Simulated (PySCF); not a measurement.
# First hyperpolarisability: SMILES c1ccn(C)c1, C5H7N

Cartesian coordinates in Å; atom numbers follow the order of the lines, from 1:
```xyz
13

C     1.846    0.017    0.241
N     0.422    0.005    0.077
C    -0.360   -1.104    0.023
C    -1.656   -0.718   -0.188
C    -1.657    0.687   -0.271
C    -0.363    1.099   -0.107
H     2.156    0.941    0.729
H     2.357   -0.055   -0.725
H     2.155   -0.827    0.859
H     0.060   -2.084    0.143
H    -2.507   -1.364   -0.269
H    -2.511    1.317   -0.428
H     0.054    2.088   -0.103
```

Method: quadratic response B3LYP/def2-SVPD first hyperpolarisability, Taylor convention, gas phase in PySCF 2.14.0. Geometry: GFN2-xTB.

(1) What is the first hyperpolarisability, and how does it disperse?

(2) Which lowest excitations, dipole and polarisabilities go with it?

Answers

(1) In au, Taylor convention; the vector part is βᵢ = ⅓ Σⱼ (βᵢⱼⱼ + βⱼᵢⱼ + βⱼⱼᵢ); β∥ is 3/5 of the vector part along the dipole, the dipole points from − to +:
| process | λ (nm) | β vector norm | β∥ | β HRS | depolarisation ratio |
| --- | --- | --- | --- | --- | --- |
| static β(0;0,0) | ∞ | 67.5 | -38.5 | 27.0 | 5.64 |
| second harmonic β(−2ω;ω,ω) | 1550 | 74.5 | -42.5 | 29.7 | 5.92 |
| Pockels β(−ω;ω,0) | 1550 | 69.7 | -39.8 | – | – |
| second harmonic β(−2ω;ω,ω) | 1064 | 83.7 | -48.0 | 33.1 | 6.28 |
| Pockels β(−ω;ω,0) | 1064 | 72.3 | -41.3 | – | – |
| second harmonic β(−2ω;ω,ω) | 694.3 | 117.5 | -67.9 | 45.7 | 7.47 |
| Pockels β(−ω;ω,0) | 694.3 | 79.7 | -45.6 | – | – |

(2) S1 5.46 eV (f = 0.000); S2 6.12 eV (f = 0.017); S3 6.19 eV (f = 0.122); dipole 2.13 D; isotropic α 64.8 au static, 65.1 au at 1550 nm, 65.5 au at 1064 nm, 66.1 au at 775 nm, 66.4 au at 694.3 nm, 67.7 au at 532 nm, 72.4 au at 347.1 nm.

The PySCF run behind this (13 atoms in its input) took 20 s on one thread of Arm Neoverse V2, with a peak memory of 0.6 GiB. The host was shared with other jobs, which can slow a run.
